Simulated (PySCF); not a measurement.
# One shape, several levels: C5H12O (neopentyl alcohol)

We compute a comparison of 6 runs (B3LYP/6-31G*, BHLYP/6-31G*, CAM-B3LYP/6-31G*, M06-2X/6-31G*, PBE0/6-31G*, wB97X/6-31G*) of C5H12O (neopentyl alcohol). 

Program for the calculation: PySCF 2.14.0.

### 1 The structure to begin with

The species is C5H12O (18 atoms), meant as a singlet with charge 0. As SMILES, `CC(C)(C)CO`. The C1–H7 distance was set to 1.969 Å, away from the relaxed value. At this shape a bond of the SMILES string is far longer than usual.

Bond lengths: C1–C2 1.524 Å, C2–C3 1.524 Å, C2–C4 1.526 Å, C2–C5 1.531 Å, C5–O6 1.411 Å, C1–H8 1.092 Å, C1–H9 1.093 Å, C3–H10 1.094 Å, C3–H11 1.093 Å, C3–H12 1.094 Å, C4–H13 1.095 Å, C4–H14 1.094 Å, C4–H15 1.093 Å, C5–H16 1.100 Å, C5–H17 1.094 Å, O6–H18 0.960 Å. Some angles: C1–C2–C3 110.1°, C1–C2–C4 109.9°, C1–C2–C5 109.7°, C3–C2–C4 109.6°, C3–C2–C5 107.7°, C4–C2–C5 109.9°, C2–C5–O6 114.5°, C2–C1–H8 110.8°, C2–C1–H9 110.8°, C2–C3–H10 111.4°.

### 2 A single-point energy at B3LYP/6-31G(d) (spherical functions) (run 1)

calc.py reads:

```python
from pyscf import gto, dft

system = gto.M(
    atom='''
C       -0.533469      -1.363593      -0.203839
C       -0.053909      -0.062653      -0.837489
C        1.439761       0.119317      -0.593159
C       -0.327509      -0.084473      -2.338509
C       -0.777909       1.122787      -0.193849
O       -2.181749       1.095337      -0.330959
H       -0.101730      -1.410250       1.716370
H       -1.615119      -1.469553      -0.306559
H       -0.055699      -2.225953      -0.676749
H        1.809341       1.041187      -1.051959
H        2.006031      -0.714393      -1.016429
H        1.661591       0.163017       0.477071
H       -0.030219       0.857567      -2.810369
H       -1.385899      -0.260083      -2.552179
H        0.232821      -0.888733      -2.822059
H       -0.364649       2.058727      -0.598359
H       -0.584889       1.120477       0.882931
H       -2.398889       1.253807      -1.252549
''',
    max_memory=1860,
    charge=0,
    spin=0,
    basis='6-31g*',
    verbose=4,
)

mf = dft.RKS(system)
mf.xc = 'b3lyp'
mf.conv_tol = 1e-10
mf.grids.level = 5
mf.kernel()
if not mf.converged:
    mf = mf.newton().run(mf.mo_coeff, mf.mo_occ)

e_final = mf.e_tot
print('E = %.10f Eh' % e_final)
```

Started as:

```
$ OMP_NUM_THREADS=1 python calc.py
```

The log of the run:

```text
PySCF version 2.14.0

[... 88 lines left out ...]
converged SCF energy = -272.849758567925
E = -272.8497585679 Eh
```

It took 44 s on 1 thread of Intel Xeon at 2.70GHz, shared host; peak memory 0.59 GiB.

### 3 The energy at BHLYP/6-31G(d) (spherical functions) (run 2)

job.py reads:

```python
from pyscf import gto, dft

molecule = gto.M(
    atom=[
    ('C', (-0.533469, -1.363593, -0.203839)),
    ('C', (-0.053909, -0.062653, -0.837489)),
    ('C', (1.439761, 0.119317, -0.593159)),
    ('C', (-0.327509, -0.084473, -2.338509)),
    ('C', (-0.777909, 1.122787, -0.193849)),
    ('O', (-2.181749, 1.095337, -0.330959)),
    ('H', (-0.101730, -1.410250, 1.716370)),
    ('H', (-1.615119, -1.469553, -0.306559)),
    ('H', (-0.055699, -2.225953, -0.676749)),
    ('H', (1.809341, 1.041187, -1.051959)),
    ('H', (2.006031, -0.714393, -1.016429)),
    ('H', (1.661591, 0.163017, 0.477071)),
    ('H', (-0.030219, 0.857567, -2.810369)),
    ('H', (-1.385899, -0.260083, -2.552179)),
    ('H', (0.232821, -0.888733, -2.822059)),
    ('H', (-0.364649, 2.058727, -0.598359)),
    ('H', (-0.584889, 1.120477, 0.882931)),
    ('H', (-2.398889, 1.253807, -1.252549)),
],
    basis='6-31g*',
    max_memory=1860,
    verbose=4,
)

myscf = dft.RKS(molecule)
myscf.xc = 'bhandhlyp'
myscf.grids.level = 5
myscf.conv_tol = 1e-10
myscf.kernel()
if not myscf.converged:
    myscf = myscf.newton().run(myscf.mo_coeff, myscf.mo_occ)

e_tot = myscf.e_tot
print('E = %.10f Eh' % e_tot)
```

Started as:

```
$ OMP_NUM_THREADS=1 python job.py
```

The log of the run:

```text
PySCF version 2.14.0

[... 88 lines left out ...]
converged SCF energy = -272.666921672516
E = -272.6669216725 Eh
```

Wall time 44 s (1 thread of Intel Xeon at 2.70GHz, shared host); peak memory 0.59 GiB.

Runs 3 to 5 aren't shown in full; the table further down has their settings and results.

### 4 A single-point energy at wB97X/6-31G(d) (spherical functions) (run 6)

run.py reads:

```python
from pyscf import gto, dft

mol = gto.Mole()
mol.atom = '''
C     -0.533469    -1.363593    -0.203839
C     -0.053909    -0.062653    -0.837489
C      1.439761     0.119317    -0.593159
C     -0.327509    -0.084473    -2.338509
C     -0.777909     1.122787    -0.193849
O     -2.181749     1.095337    -0.330959
H     -0.101730    -1.410250     1.716370
H     -1.615119    -1.469553    -0.306559
H     -0.055699    -2.225953    -0.676749
H      1.809341     1.041187    -1.051959
H      2.006031    -0.714393    -1.016429
H      1.661591     0.163017     0.477071
H     -0.030219     0.857567    -2.810369
H     -1.385899    -0.260083    -2.552179
H      0.232821    -0.888733    -2.822059
H     -0.364649     2.058727    -0.598359
H     -0.584889     1.120477     0.882931
H     -2.398889     1.253807    -1.252549
'''
mol.verbose = 3
mol.basis = '6-31g*'
mol.charge = 0
mol.max_memory = 1860
mol.build()

myscf = dft.RKS(mol)
myscf.xc = 'wb97x'
myscf.grids.level = 5
myscf.conv_tol = 1e-10
myscf.kernel()
if not myscf.converged:
    myscf = myscf.newton().run(myscf.mo_coeff, myscf.mo_occ)

etot = myscf.e_tot
print('E = %.10f Eh' % etot)
```

Started as:

```
$ OMP_NUM_THREADS=1 python run.py
```

The log of the run:

```text
converged SCF energy = -272.774032597531
E = -272.7740325975 Eh
```

Wall time 72 s (1 thread of Intel Xeon at 2.70GHz, shared host); peak memory 0.59 GiB.

### 5 Overview of the runs

```csv
run,level,energy (Eh),dipole moment (D),HOMO energy (eV),LUMO energy (eV),wall time
1,B3LYP/6-31G* (spherical functions),-272.849759,2.72,-7.13,-1.31,44 s
2,BHLYP/6-31G* (spherical functions),-272.666922,2.84,-8.39,0.01,44 s
3,CAM-B3LYP/6-31G* (spherical functions),-272.691459,2.71,-8.70,0.11,77 s
4,M06-2X/6-31G* (spherical functions),-272.706002,2.63,-8.47,-0.17,76 s
5,PBE0/6-31G* (spherical functions),-272.518567,2.69,-7.37,-1.07,42 s
6,wB97X/6-31G* (spherical functions),-272.774033,2.73,-9.74,1.11,72 s
```

### 6 What came out

| quantity | value |
| --- | --- |
| run 6: total energy | -272.77403 Eh |
| run 6: dipole moment | 2.73 D |
| run 6: HOMO energy | -9.74 eV |
| run 6: LUMO energy | 1.11 eV |
| run 6: HOMO–LUMO gap | 10.85 eV |

What this shows: The dipole moment (its size) runs from 2.63 D (M06-2X/6-31G*) to 2.84 D (BHLYP/6-31G*). The HOMO–LUMO gap runs from 5.81 eV (B3LYP/6-31G*) to 10.85 eV (wB97X/6-31G*). Totals of different functionals can't be ranked against each other. In runs 1, 2, 3, 4, 5, 6 a closed-shell determinant meets a far-stretched bond, which it describes badly. All runs together took 5.9 min, the longest 77 s.
